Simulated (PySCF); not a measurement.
# SiH2O (oxosilane) at NEVPT2(12,10)/STO-3G

Aim: the vertical ionisation energy of SiH2O (oxosilane) at NEVPT2(12,10)/STO-3G, from 2 runs. Input form: a Python script.

The results are computed with PySCF 2.14.0.

18 further runs of the same task are left out: 8 that didn't finish, 10 set aside as unsound or not needed.

## (1) The system as given

SiH2O: 4 atoms, total charge 0, spin state singlet. As SMILES, `O=[SiH2]`. The coordinates come from a PBE0-D4/def2-TZVP relaxation.

Bond lengths: O1–Si2 1.516 Å, Si2–H3 1.485 Å, Si2–H4 1.486 Å. Angles: O1–Si2–H3 124.0°, O1–Si2–H4 124.0°, H3–Si2–H4 111.9°.

## (2) The energy at NEVPT2(12,10)/STO-3G

Contents of job.py:

```python
# O=[SiH2]
import numpy
from pyscf import gto, scf, mp, mcscf, mrpt

mol = gto.Mole()
mol.atom = '''
O     -0.535170     0.781402     2.776953
Si    -0.012661     0.018519     0.065951
H      0.831291    -2.543571    -0.710915
H     -0.283459     1.743650    -2.132178
'''
mol.basis = 'sto-3g'
mol.unit = 'bohr'
mol.verbose = 4
mol.max_memory = 1860
mol.build()

mf = mol.RHF()
mf.conv_tol = 1e-10
mf.kernel()
if not mf.converged:
    mf = mf.newton().run(mf.mo_coeff, mf.mo_occ)

pt = mp.MP2(scf.addons.convert_to_uhf(mf)).run()
noons, natorbs = mcscf.addons.make_natural_orbitals(pt)
print('natural occupations', numpy.round(noons[:40], 4))
cas = mcscf.CASSCF(mf, 10, 12)
cas.fix_spin_(ss=0.0)
cas.natorb = True
cas.kernel(natorbs)
e_pt2 = mrpt.NEVPT(cas).kernel()
etot = cas.e_tot + e_pt2
print('E(%s) = %.9f' % ('NEVPT2', etot))
```

Started as:

```bash
OMP_NUM_THREADS=1 python job.py
```

Log:

```text
PySCF version 2.14.0

[INPUT] num. atoms = 4
[INPUT] num. electrons = 24
[INPUT] charge = 0
[INPUT] spin (= nelec alpha-beta = 2S) = 0
[INPUT] symmetry False subgroup None
[INPUT] Mole.unit = bohr
[INPUT] Symbol           X                Y                Z      unit          X                Y                Z       unit  Magmom
[INPUT]  1 O     -0.283199767968   0.413500130967   1.469500243396 AA   -0.535170000000   0.781402000000   2.776953000000 Bohr   0.0
[INPUT]  2 Si    -0.006699912667   0.009799832769   0.034899766237 AA   -0.012661000000   0.018519000000   0.065951000000 Bohr   0.0
[INPUT]  3 H      0.439900252843  -1.345999807557  -0.376200016901 AA    0.831291000000  -2.543571000000  -0.710915000000 Bohr   0.0
[INPUT]  4 H     -0.150000043030   0.922699843821  -1.128300007225 AA   -0.283459000000   1.743650000000  -2.132178000000 Bohr   0.0

nuclear repulsion = 52.4847784959084
number of shells = 10
number of NR pGTOs = 48
number of NR cGTOs = 16
basis = sto-3g
ecp = {}

[... 39 lines left out ...]
converged SCF energy = -360.506586818112
[... 32 lines left out ...]
sorting_mo_energy = False
[... 22 lines left out ...]
1-step CASSCF converged in   4 macro ( 25 JK   7 micro) steps
[... 3 lines left out ...]
Natural orbital (expansion on meta-Lowdin AOs) in CAS space
[... 24 lines left out ...]
CASSCF energy = -360.653816466865
[... 7 lines left out ...]
Natural orbital (expansion on meta-Lowdin AOs) in CAS space
[... 32 lines left out ...]
Nevpt2 Energy = -0.002475168658305
E(NEVPT2) = -360.656291636
```

Run time: 22 s. Hardware: 1 thread of Arm Neoverse V2, shared host; peak memory 0.16 GiB.

## (3) The doublet cation, same level

Contents of run.py:

```python
import numpy
from pyscf import gto, scf, mp, mcscf, mrpt

mol = gto.M(
    atom='''
O     -0.535170     0.781402     2.776953
Si    -0.012661     0.018519     0.065951
H      0.831291    -2.543571    -0.710915
H     -0.283459     1.743650    -2.132178
''',
    spin=1,
    charge=1,
    unit='bohr',
    verbose=4,
    max_memory=1860,
    basis='sto-3g',
)

myscf = mol.ROHF()
myscf.conv_tol = 1e-10
myscf.kernel()
if not myscf.converged:
    myscf = myscf.newton().run(myscf.mo_coeff, myscf.mo_occ)

pt = mp.MP2(scf.addons.convert_to_uhf(myscf)).run()
noons, natorbs = mcscf.addons.make_natural_orbitals(pt)
print('natural occupations', numpy.round(noons[:40], 4))
cas = mcscf.CASSCF(myscf, 10, 11)
cas.fix_spin_(ss=0.75)
cas.natorb = True
cas.kernel(natorbs)
e_pt2 = mrpt.NEVPT(cas).kernel()
e_tot = cas.e_tot + e_pt2
print('E(%s) = %.9f' % ('NEVPT2', e_tot))
```

Started as:

```bash
OMP_NUM_THREADS=1 python run.py
```

Log:

```text
PySCF version 2.14.0

[INPUT] num. atoms = 4
[INPUT] num. electrons = 23
[INPUT] charge = 1
[INPUT] spin (= nelec alpha-beta = 2S) = 1
[INPUT] symmetry False subgroup None
[INPUT] Mole.unit = bohr
[INPUT] Symbol           X                Y                Z      unit          X                Y                Z       unit  Magmom
[INPUT]  1 O     -0.283199767968   0.413500130967   1.469500243396 AA   -0.535170000000   0.781402000000   2.776953000000 Bohr   0.0
[INPUT]  2 Si    -0.006699912667   0.009799832769   0.034899766237 AA   -0.012661000000   0.018519000000   0.065951000000 Bohr   0.0
[INPUT]  3 H      0.439900252843  -1.345999807557  -0.376200016901 AA    0.831291000000  -2.543571000000  -0.710915000000 Bohr   0.0
[INPUT]  4 H     -0.150000043030   0.922699843821  -1.128300007225 AA   -0.283459000000   1.743650000000  -2.132178000000 Bohr   0.0

nuclear repulsion = 52.4847784959084
number of shells = 10
number of NR pGTOs = 48
number of NR cGTOs = 16
basis = sto-3g
ecp = {}

[... 41 lines left out ...]
converged SCF energy = -360.332979299622
[... 32 lines left out ...]
sorting_mo_energy = False
[... 44 lines left out ...]
1-step CASSCF converged in  15 macro (211 JK  47 micro) steps
[... 3 lines left out ...]
Natural orbital (expansion on meta-Lowdin AOs) in CAS space
[... 22 lines left out ...]
CASSCF energy = -360.431582453514
[... 2 lines left out ...]
******** <class 'pyscf.mrpt.nevpt2.NEVPT'> ********
NEVPT2 (6e+5e, 10o), ncore = 6, nvir = 0
root = 0
Natural occ [1.99780801 1.97574906 1.96114475 1.95012478 1.93513244 1.01051955
 0.06810865 0.05100088 0.02899396 0.0214179 ]
Natural orbital (expansion on meta-Lowdin AOs) in CAS space
               #1        #2        #3        #4        #5
0 O 1s           0.01876   0.00047   0.00112  -0.00000   0.00000
0 O 2s           0.95401   0.01795  -0.07452   0.00003  -0.00000
0 O 2px         -0.03719   0.10619  -0.11246   0.05971   0.84859
[... 12 lines of this table left out ...]
3 H 1s           0.01833   0.29010   0.36544  -0.49543   0.00000
               #6        #7        #8        #9        #10
0 O 1s          -0.00000  -0.00000   0.00386   0.00000   0.00436
0 O 2s          -0.00000   0.00001  -0.17649  -0.00010  -0.22908
0 O 2px         -0.22735   0.43498  -0.06758  -0.04657  -0.05808
[... 12 lines of this table left out ...]
3 H 1s          -0.22275   0.00005  -0.42996   0.45289   0.31117
<CAS-nat-orb|mo-hf>  7      7        0.89792755
<CAS-nat-orb|mo-hf>  8      8        0.89570738
<CAS-nat-orb|mo-hf>  9      9        0.90236197
<CAS-nat-orb|mo-hf>  10     10      -0.99065210
<CAS-nat-orb|mo-hf>  11     11       0.99634078
<CAS-nat-orb|mo-hf>  12     12       0.99030328
<CAS-nat-orb|mo-hf>  13     13      -0.99637316
<CAS-nat-orb|mo-hf>  14     14       0.99820269
<CAS-nat-orb|mo-hf>  15     15      -0.99955997
<CAS-nat-orb|mo-hf>  16     16       0.99809637
Sr    (-1)',   E = -0.00000000000000
Si    (+1)',   E = -0.00054357330335
Sijrs (0)  ,   E = 0.00000000000000
Sijr  (+1) ,   E = -0.00000000000000
Srsi  (-1) ,   E = -0.00000000000000
Srs   (-2) ,   E = 0.00000000000000
Sij   (+2) ,   E = -0.00225634363174
Sir   (0)' ,   E = -0.00000000000000
Nevpt2 Energy = -0.002799916935098
E(NEVPT2) = -360.434382370
```

It took 38 s on 1 thread of Arm Neoverse V2, shared host; peak memory 0.17 GiB.

## (4) Summary of results

At NEVPT2(12,10)/STO-3G:

| quantity | value |
| --- | --- |
| singlet SiH2O: total energy | -360.65629 Eh |
| singlet SiH2O: dipole moment (Hartree–Fock density) | 2.23 D |
| singlet SiH2O: HOMO energy (Hartree–Fock orbitals) | -7.97 eV |
| singlet SiH2O: LUMO energy (Hartree–Fock orbitals) | 7.30 eV |
| singlet SiH2O: HOMO–LUMO gap (Hartree–Fock orbitals) | 15.28 eV |
| doublet cation: total energy | -360.43438 Eh |
| vertical ionisation energy (to the doublet cation) | 6.038 eV |

What this shows: Removing an electron at fixed nuclei costs 6.04 eV (583 kJ/mol). In a minimal basis such a difference can be off by several eV, whatever the method.
